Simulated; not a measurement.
`ClCC(Cl)(Cl)Cl` + H₂ → `ClCC(Cl)Cl` + HCl at 298.15 K and 1 bar (hydrogenolysis of a C–Cl bond).

Computed with an electronic-structure code on PBE0-D4/def2-TZVP structures; ΔE is electronic, products minus reactants. CCSD(T)/CBS adds triple-zeta CCSD(T) − MP2 to the extrapolated MP2 energy (def2 sets, frozen cores). This one scheme is used for every species. One conformer a species, not always the lowest.

```tsv
species	CCSD(T)/CBS energy (Eh)	H − E (kJ/mol)	S (J/(mol·K))
`ClCC(Cl)(Cl)Cl`	-1916.40771	122.1	356.9
H₂	-1.17544	35.1	130.4
`ClCC(Cl)Cl`	-1457.24183	146.0	333.5
HCl	-460.38127	26.6	186.8
```

H − E and S are ideal-gas, rigid-rotor, harmonic terms from PBE0-D4/def2-TZVP, for one conformer and one mirror image of each species. For small species the MP2-based limit differs from directly extrapolated CCSD(T) by up to some mEh (0.8 for H₂); such offsets cancel only in part. 1 Eh = 2625.50 kJ/mol, R = 8.31446 J/(mol·K).

Task: By hand: ΔE, ΔH, ΔS and ΔG.

Result: ΔE = (-1457.24183) + (-460.38127) − (-1916.40771) − (-1.17544) = -0.03995 Eh = -104.9 kJ/mol. Δ(H − E) = 146.0 + 26.6 − 122.1 − 35.1 = 15.4, so ΔH = -89.5 kJ/mol. ΔS = 333.5 + 186.8 − 356.9 − 130.4 = 33.0 J/(mol·K). ΔG = -89.5 − 298.15 × (33.0)/1000 = -99.3 kJ/mol.

Task: By hand: the equilibrium constant, and the temperature at which ΔG would vanish if ΔH and ΔS stayed fixed.

Result: log₁₀ K = −ΔG/(RT ln 10) = 17.4. ΔH and −TΔS have one sign here, so there is no such temperature.

ΔH outweighs TΔS. A doubt of 5 kJ/mol in ΔE shifts log₁₀ K by 0.9 here. Other conformers and mirror images would add mixing entropy, several J/(mol·K) or more a flexible species. These are equilibria of isolated gas molecules and say nothing of rates. Largest T1 diagnostic: 0.010 (customary marks: 0.02 for closed shells, 0.045 for open ones).

Wall-clock times of runs on species here (2 to 8 atoms): PBE0-D4/def2-TZVP relaxation (4 runs), 0.15 to 43 s each; PBE0-D4/def2-TZVP vibrational analysis (4 runs), 0.15 s to 3.3 min each. They ran on 2 to 4 threads of Arm Neoverse V1 (where recorded). Some hosts were shared with other jobs. The program was a development build.
